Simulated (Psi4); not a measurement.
**P2H4 (diphosphine): PBE0/cc-pVDZ-DK (sfX2C, sweep point 1)**

What is the vertical ionisation energy of P2H4 (diphosphine) at PBE0/cc-pVDZ-DK (sfX2C, sweep point 1)? The job is set up through a Python script.

The calculation is run with Psi4 1.11.

## Step 1: The system as given

The species is P2H4 (6 atoms), meant as a singlet with charge 0. As SMILES, `PP`. The shape is that of a PBE0-D4/def2-TZVP optimisation. This is one conformer, not always the lowest.

Bond lengths: P1–P2 2.227 Å, P1–H3 1.422 Å, P1–H4 1.422 Å, P2–H5 1.422 Å, P2–H6 1.422 Å. Angles: P1–P2–H5 93.6°, P1–P2–H6 93.6°, P2–P1–H3 93.6°, P2–P1–H4 93.6°, H5–P2–H6 92.0°, H3–P1–H4 92.0°.

## Step 2: A single-point energy at PBE0/cc-pVDZ-DK (sfX2C, sweep point 1)

Input file calc.py:

```python
import psi4

psi4.set_memory('1600 MB')
psi4.set_num_threads(1)
psi4.core.set_output_file('h4p2.out', False)

mol = psi4.geometry("""
P      0.68993901    -1.98194476    -0.15552446
P     -0.69012798     1.98251168     0.14758761
H     -0.93919388    -2.87540727     1.78579119
H     -1.08111232    -2.63219952    -2.06906113
H      0.95015430     2.88107645    -1.78182276
H      1.07034088     2.62596342     2.07302956
units au
symmetry c1
""")

options = {'basis': 'cc-pVDZ-DK', 'reference': 'rks', 'puream': True, 'scf_type': 'pk', 'dft_radial_points': 99, 'dft_spherical_points': 590, 'relativistic': 'x2c'}
psi4.set_options(options)

result, w = psi4.energy("pbe0", molecule=mol, return_wfn=True)
print('E =', round(result, 9))
```

The run is started by

```sh
python calc.py
```

h4p2.out:

```text
[...]
  Running in c1 symmetry.
[...]
  Nuclear repulsion =   88.619053925091251
[...]
  Multiplicity = 1
[...]
  Nalpha       = 17
  Nbeta        = 17
[...]
    Number of basis functions: 56
[...]
    WARNING: The X2C and Dirac Hamiltonians have substatially different eigenvalues!
             This is probably caused by the recontraction of the basis set.
[...]
   @RKS iter   1:  -686.43377663602735   -2.62577e-01   4.28783e-03 DIIS/ADIIS
[...]
   @RKS iter   6:  -686.47440223303465   -8.98929e-08   9.45893e-07 DIIS
[...]
    Orbital Energies [Eh]
    ---------------------
    Doubly Occupied:
       1A    -77.438451     2A    -77.438445     3A     -6.653220
       4A     -6.653197     5A     -4.753920     6A     -4.753689
       7A     -4.753625     8A     -4.753604     9A     -4.749873
      10A     -4.749819    11A     -0.707853    12A     -0.605162
      13A     -0.423100    14A     -0.373932    15A     -0.352340
      16A     -0.337449    17A     -0.250318
[...]
  @RKS Final Energy:  -686.47440223303465
   => Energetics <=
    Nuclear Repulsion Energy =             88.6190539250912508
    One-Electron Energy =               -1125.0795151582019571
    Two-Electron Energy =                 386.1585491234695837
    DFT Exchange-Correlation Energy =     -36.1724901233935299
    Empirical Dispersion Energy =           0.0000000000000000
    VV10 Nonlocal Energy =                  0.0000000000000000
    Total Energy =                       -686.4744022330346525
[...]
 Multipole Moments:
 ------------------------------------------------------------------------------------
     Multipole            Electronic (a.u.)      Nuclear  (a.u.)        Total (a.u.)
 ------------------------------------------------------------------------------------
 L = 1.  Multiply by 2.5417464519 to convert [e a0] to [Debye]
 Dipole X            :         -0.0001889            0.0002725            0.0000836
 Dipole Y            :          0.0007400           -0.0008175           -0.0000775
 Dipole Z            :         -0.0098176            0.0114446            0.0016269
 Magnitude           :                                                    0.0016309
[...]
```

On the terminal:

```text
E = -686.474402233
```

Wall time 6.3 s (1 thread of AMD EPYC 9R45 (Zen 5), shared host); peak memory 0.88 GiB.

## Step 3: The doublet cation

Input file run.py:

```python
import psi4

psi4.set_memory('1600 MB')
psi4.set_num_threads(1)
psi4.core.set_output_file('h4p2.out', False)

geom = psi4.geometry("""
1 2
P      0.68993901    -1.98194476    -0.15552446
P     -0.69012798     1.98251168     0.14758761
H     -0.93919388    -2.87540727     1.78579119
H     -1.08111232    -2.63219952    -2.06906113
H      0.95015430     2.88107645    -1.78182276
H      1.07034088     2.62596342     2.07302956
units bohr
symmetry c1
""")

psi4.set_options({
    'basis': 'cc-pVDZ-DK',
    'reference': 'uks',
    'puream': True,
    'scf_type': 'pk',
    'dft_radial_points': 99,
    'dft_spherical_points': 590,
    'maxiter': 150,
    'relativistic': 'x2c',
})

e_tot = psi4.energy('pbe0')
print('E =', round(e_tot, 9))
for k, v in sorted(psi4.core.scalar_variables().items()):
    print(f'{k:45s} {v:18.10f}')
```

The run is started by

```sh
python run.py
```

h4p2.out:

```text
[...]
  Running in c1 symmetry.
[...]
  Nuclear repulsion =   88.619053925091251
[...]
  Multiplicity = 2
[...]
  Nalpha       = 17
  Nbeta        = 16
[...]
    Number of basis functions: 56
[...]
    WARNING: The X2C and Dirac Hamiltonians have substatially different eigenvalues!
             This is probably caused by the recontraction of the basis set.
[...]
   @UKS iter   1:  -686.13173296450577    3.94666e-02   2.22226e-03 ADIIS/DIIS
[...]
   @UKS iter   8:  -686.14269652182566   -1.43751e-08   8.74156e-07 DIIS
[...]
   @S^2 Observed:                7.632594823E-01
[...]
    Orbital Energies [Eh]
    ---------------------
    Alpha Occupied:
       1A    -77.714447     2A    -77.714419     3A     -6.927465
       4A     -6.927431     5A     -5.031701     6A     -5.031456
       7A     -5.025730     8A     -5.025695     9A     -5.024998
      10A     -5.024947    11A     -0.963123    12A     -0.860026
      13A     -0.661116    14A     -0.611044    15A     -0.602139
      16A     -0.597535    17A     -0.529529
    Alpha Virtual:
      18A     -0.243855    19A     -0.197801    20A     -0.185643
      21A     -0.178576    22A     -0.121377    23A      0.060938
      24A      0.071849    25A      0.073345    26A      0.104220
[...]
  @UKS Final Energy:  -686.14269652182566
   => Energetics <=
    Nuclear Repulsion Energy =             88.6190539250912508
    One-Electron Energy =               -1116.1902245568608123
    Two-Electron Energy =                 377.3669138952146795
    DFT Exchange-Correlation Energy =     -35.9384397852708446
    Empirical Dispersion Energy =           0.0000000000000000
    VV10 Nonlocal Energy =                  0.0000000000000000
    Total Energy =                       -686.1426965218256555
[...]
 Multipole Moments:
 ------------------------------------------------------------------------------------
     Multipole            Electronic (a.u.)      Nuclear  (a.u.)        Total (a.u.)
 ------------------------------------------------------------------------------------
 L = 1.  Multiply by 2.5417464519 to convert [e a0] to [Debye]
 Dipole X            :         -0.0001090            0.0002725            0.0001635
 Dipole Y            :          0.0005866           -0.0008175           -0.0002309
 Dipole Z            :         -0.0100022            0.0114446            0.0014424
 Magnitude           :                                                    0.0014699
[...]
```

The script printed:

```text
E = -686.142696522
CURRENT ENERGY                                   -686.1426965218
CURRENT REFERENCE ENERGY                         -686.1426965218
DD SOLVATION ENERGY                                 0.0000000000
DFT FUNCTIONAL TOTAL ENERGY                      -686.1426965218
DFT TOTAL ENERGY                                 -686.1426965218
DFT VV10 ENERGY                                     0.0000000000
DFT XC ENERGY                                     -35.9384397853
GRID ELECTRONS ALPHA                               16.9999999969
GRID ELECTRONS BETA                                15.9999999586
GRID ELECTRONS TOTAL                               32.9999999555
NUCLEAR REPULSION ENERGY                           88.6190539251
ONE-ELECTRON ENERGY                             -1116.1902245569
PCM POLARIZATION ENERGY                             0.0000000000
PE ENERGY                                           0.0000000000
SCF ITERATION ENERGY                             -686.1426965218
SCF ITERATIONS                                      8.0000000000
SCF TOTAL ENERGY                                 -686.1426965218
TWO-ELECTRON ENERGY                               377.3669138952
XC GRID RADIAL POINTS                              99.0000000000
XC GRID SPHERICAL POINTS                          590.0000000000
XC GRID TOTAL POINTS                           331838.0000000000
```

Wall time 8.7 s (1 thread of AMD EPYC 9R45 (Zen 5), shared host); peak memory 0.85 GiB.

## Step 4: Results

At PBE0/cc-pVDZ-DK (sfX2C, sweep point 1):

```
                                          quantity          value
                        singlet P2H4: total energy  -686.47440 Eh
                       singlet P2H4: dipole moment         0.00 D
                         singlet P2H4: HOMO energy       -6.81 eV
                         singlet P2H4: LUMO energy        0.14 eV
                       singlet P2H4: HOMO–LUMO gap        6.95 eV
                      doublet cation: total energy  -686.14270 Eh
doublet cation: HOMO energy (highest over α and β)      -14.41 eV
 doublet cation: LUMO energy (lowest over α and β)      -11.19 eV
                              doublet cation: ⟨S²⟩          0.763
vertical ionisation energy (to the doublet cation)       9.026 eV
```

Removing an electron at fixed nuclei costs 9.03 eV (871 kJ/mol). The negative HOMO energy of the first species, 6.81 eV, lies 2.21 eV below that difference.
